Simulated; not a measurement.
Job for the program: U-CCSD(T)/cc-pV(T+d)Z on Cl2, a point of a bond scan (R = 3.020 Å). Files ending in .json are basis or fitting sets from the Basis Set Exchange.

Input:
```yaml
crystal:
  periodic: [false, false, false]
  atoms:
    - {symbol: Cl, position_ang: [-0.00000000, -0.00000000, -1.00673096]}
    - {symbol: Cl, position_ang: [0.00000000, 0.00000000, 2.01346192]}
basis:
  gaussian:
    orbitals: cc-pV_T+d_Z.json
correlation: {method: ccsd_t, electrons: outside_noble_gas}
scf: {omitted_lower_state_checks: [cluster_reference]}
magnetization: {spin_polarized: true, initial_magnetization: 0}
```

It printed:

```
WARN dft: RAYON_NUM_THREADS=1 ignored (pool sized by the plan → 1); use --threads N
Functional definition: HF
these checks for a lower state are left out or cut short: cluster_reference
integrals: 0.08 GiB planned
468 factors; integrals over basis functions are off by at most 1.4e-3 eV
mean field: 0.19 GiB planned
mean field evaluation 1: about -25003.3209 eV, gradient 6.3e0 eV
mean field evaluation 2: about -25003.3442 eV, gradient 6.4e0 eV
mean field evaluation 4: about -25003.6182 eV, gradient 8.1e-1 eV
mean field evaluation 8: about -25003.6226 eV, gradient 3.0e-3 eV
mean field evaluation 16: about -25003.7245 eV, gradient 7.5e-1 eV
mean field evaluation 32: about -25006.4339 eV, gradient 2.5e-2 eV
mean field evaluation 64: about -25006.4317 eV, gradient 7.8e-2 eV
mean field evaluation 96: about -25006.4337 eV, gradient 9.9e-2 eV
mean field evaluation 128: about -25003.1542 eV, gradient 1.2e-5 eV
mean field evaluation 160: about -25003.6226 eV, gradient 1.2e-6 eV
mean field evaluation 192: about -25003.1542 eV, gradient 1.0e-6 eV
mean field evaluation 224: about -25002.9400 eV, gradient 1.6e1 eV
mean field evaluation 256: about -25006.4295 eV, gradient 4.7e-2 eV
mean field evaluation 288: about -25006.3553 eV, gradient 9.8e-2 eV
mean field evaluation 320: about -25006.4337 eV, gradient 1.1e-1 eV
mean field evaluation 352: about -25003.1259 eV, gradient 7.7e0 eV
mean field -25006.43398126 eV, -918.9694988417 hartree, gradient 8.0e-8 eV, S^2 0.973408; 22 other end points of the search recorded, 0 dependent functions left out
10 core orbitals not correlated
reference -25006.43398126 eV, -918.9694988417 hartree; 7, 7 occupied and 61, 61 virtual orbitals, 468 factors
second order -8.75358197 eV of doubles, -0.00000000 eV of singles
coupled cluster: 0.24 GiB planned
cycle   1  -9.72351510 eV  change   -9.7e-1 eV  update   6.0e-2
cycle   2  -10.01186012 eV  change   -2.9e-1 eV  update   2.1e-2
cycle   3  -10.03438172 eV  change   -2.3e-2 eV  update   1.1e-2
cycle   4  -10.03617368 eV  change   -1.8e-3 eV  update   6.9e-3
cycle   5  -10.03943513 eV  change   -3.3e-3 eV  update   5.2e-3
cycle   6  -10.04373269 eV  change   -4.3e-3 eV  update   2.7e-3
cycle   7  -10.04523729 eV  change   -1.5e-3 eV  update   1.5e-3
cycle   8  -10.04556990 eV  change   -3.3e-4 eV  update   9.5e-4
cycle   9  -10.04556593 eV  change    4.0e-6 eV  update   7.4e-4
cycle  10  -10.04566200 eV  change   -9.6e-5 eV  update   7.2e-4
cycle  11  -10.04594618 eV  change   -2.8e-4 eV  update   7.0e-4
cycle  12  -10.04599820 eV  change   -5.2e-5 eV  update   6.6e-4
cycle  13  -10.04603367 eV  change   -3.5e-5 eV  update   6.0e-4
cycle  14  -10.04617743 eV  change   -1.4e-4 eV  update   5.1e-4
cycle  15  -10.04681771 eV  change   -6.4e-4 eV  update   3.9e-4
cycle  16  -10.04701114 eV  change   -1.9e-4 eV  update   2.4e-4
cycle  17  -10.04699061 eV  change    2.1e-5 eV  update   1.5e-4
cycle  18  -10.04703789 eV  change   -4.7e-5 eV  update   9.1e-5
cycle  19  -10.04704410 eV  change   -6.2e-6 eV  update   6.4e-5
cycle  20  -10.04705050 eV  change   -6.4e-6 eV  update   3.8e-5
cycle  21  -10.04702761 eV  change    2.3e-5 eV  update   2.3e-5
cycle  22  -10.04700680 eV  change    2.1e-5 eV  update   1.4e-5
cycle  23  -10.04699483 eV  change    1.2e-5 eV  update   8.7e-6
cycle  24  -10.04699282 eV  change    2.0e-6 eV  update   4.2e-6
coupled cluster: 0.24 GiB planned
perturbative correction -0.34746563 eV, -0.0127691264 hartree
WARN: the results are in doubt because among natural orbitals the method converges to other amplitudes
Total energy: -25016.82843972 eV, -919.3514881442 hartree
In doubt: among natural orbitals the method converges to other amplitudes
Checks for a lower state left out: cluster_reference
```

The run converged. Its determinant has ⟨S²⟩ = 0.97, a mixture of spin states.

Warnings raised: other amplitudes.

Cost: very roughly 26 core-seconds.
